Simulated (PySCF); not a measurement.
dimethyl ether (C2H6O), SMILES COC. Atoms are numbered in the order given.

```xyz
9

C      1.1719     0.0000    -0.1949
O      0.0000     0.0000     0.5882
C     -1.1719     0.0000    -0.1949
H      1.2270    -0.8906    -0.8353
H      1.2270     0.8906    -0.8353
H      2.0207     0.0000     0.4872
H     -1.2270    -0.8906    -0.8353
H     -2.0207     0.0000     0.4872
H     -1.2270     0.8906    -0.8353
```
Charge 0, spin multiplicity 1.

Geometry: B3LYP-D3(BJ)/def2-TZVP.

Method: PBE/def2-TZVPD (PySCF).

Mulliken values depend strongly on the basis, most of all with diffuse functions as here. Atomic charges (e):

```json
[
 {"atom": "C1", "meta-Löwdin": "-0.15", "Mulliken": "-0.49", "IAO": "-0.22"},
 {"atom": "O2", "meta-Löwdin": "-0.34", "Mulliken": "-0.25", "IAO": "-0.38"},
 {"atom": "C3", "meta-Löwdin": "-0.15", "Mulliken": "-0.49", "IAO": "-0.22"},
 {"atom": "H4", "meta-Löwdin": "0.09", "Mulliken": "0.22", "IAO": "0.12"},
 {"atom": "H5", "meta-Löwdin": "0.09", "Mulliken": "0.22", "IAO": "0.12"},
 {"atom": "H6", "meta-Löwdin": "0.13", "Mulliken": "0.17", "IAO": "0.16"},
 {"atom": "H7", "meta-Löwdin": "0.09", "Mulliken": "0.22", "IAO": "0.12"},
 {"atom": "H8", "meta-Löwdin": "0.13", "Mulliken": "0.17", "IAO": "0.16"},
 {"atom": "H9", "meta-Löwdin": "0.09", "Mulliken": "0.22", "IAO": "0.12"}
]
```
